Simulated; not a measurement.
# Interaction energy ladder

The pair of CH₃F (SMILES CF, atoms 1–5) and CH₃Cl (SMILES CCl, atoms 6–10), both closed shells, in one local arrangement (a lower one may exist), relaxed at PBE0-D4/def2-TZVP:

```
10
angstrom
C -0.3073 0.0034 -1.9787
F 0.4139 -0.9685 -1.3097
H 0.3467 0.4853 -2.7083
H -0.6681 0.7347 -1.2538
H -1.1485 -0.4718 -2.4872
C 0.3562 -0.0788 1.9758
Cl -0.6305 1.3590 1.6283
H -0.1923 -0.7086 2.6721
H 1.2929 0.2496 2.4199
H 0.5369 -0.6042 1.0417
```

Basis: def2-TZVPPD, with def2-QZVPPD for the basis limit; cores frozen in the correlated methods. B3LYP uses VWN-RPA correlation. Extrapolation: Hartree–Fock as exp(−7.88 √X), correlation as X^−2.97. Interaction energies count from these two fragments, frozen as in the pair, with the counterpoise correction; negative means bound.

Question: What is the interaction energy by CCSD(T) at an estimated basis limit (MP2 extrapolated from triple and quadruple zeta, plus CCSD(T) − MP2 in triple zeta)? (To be estimated.)

Answer: The calculation gives: -10.3 kJ/mol. Hartree–Fock alone gives -3.4 kJ/mol at the basis limit. It counts from the two fragments frozen as in the pair.

The same quantity by other methods in triple zeta, and each one's difference from that estimate:
```json
{"method": "PBE-D4", "E_int (kJ/mol)": "-10.5", "difference": "-0.3"}
{"method": "revPBE-D4", "E_int (kJ/mol)": "-8.5", "difference": "1.8"}
{"method": "BLYP-D4", "E_int (kJ/mol)": "-9.1", "difference": "1.2"}
{"method": "r2SCAN-D4", "E_int (kJ/mol)": "-9.2", "difference": "1.1"}
{"method": "B97M-V", "E_int (kJ/mol)": "-9.9", "difference": "0.4"}
{"method": "PBE0-D4", "E_int (kJ/mol)": "-10.3", "difference": "-0.1"}
{"method": "B3LYP-D4", "E_int (kJ/mol)": "-10.1", "difference": "0.2"}
{"method": "HSE06-D4", "E_int (kJ/mol)": "-10.3", "difference": "-0.1"}
{"method": "wB97X-V", "E_int (kJ/mol)": "-10.2", "difference": "0.1"}
{"method": "wB97M-V", "E_int (kJ/mol)": "-9.8", "difference": "0.5"}
{"method": "B2PLYP", "E_int (kJ/mol)": "-6.9", "difference": "3.4"}
{"method": "HF", "E_int (kJ/mol)": "-3.4", "difference": "6.9"}
{"method": "MP2", "E_int (kJ/mol)": "-9.1", "difference": "1.2"}
{"method": "CCSD", "E_int (kJ/mol)": "-8.2", "difference": "2.1"}
{"method": "CCSD(T)", "E_int (kJ/mol)": "-9.1", "difference": "1.2"}
```
Differences are method less estimate.

Question: Which atoms make the shortest contact between the fragments?

Answer: F2 and H10, 2.38 Å apart.

Basis-set superposition shift (counterpoise-corrected less uncorrected): CCSD(T) 2.0; MP2 1.9; HF 0.2; PBE0-D4 0.2; wB97M-V 0.3 kJ/mol.

The T1 diagnostic stays at or below 0.011.

For scale, one of the runs: CCSD(T)/def2-TZVPPD, 267 basis functions, launched by `dft run in.yaml --threads 4 --pin off --events-out ev --progress --plain --max-ram 9574MiB`. The run took 94 s on 4 CPU threads of an AMD EPYC 9B14 (shared host), with 6.8 GiB of host memory at its peak.
